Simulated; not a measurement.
**Energy of B in the hypothetical β-W (A15) structure (space group No. 223) less that of α-phase B, by level of theory**

No measured value is used here.

| level (code) | value (meV/atom) |
|---|---|
| PBE | 1537 |
| PBEsol | 1474 |
| PBE-D3(BJ) | 1498 |

PBE-D3(BJ): a distance lies near a switch of the dispersion term, which can move the cell. Each level is taken at its own relaxed cell. The program's density-functional and Hartree–Fock values are scalar-relativistic unless marked +SOC, with PAW data made under PBE.

The program is a code for electronic structure.
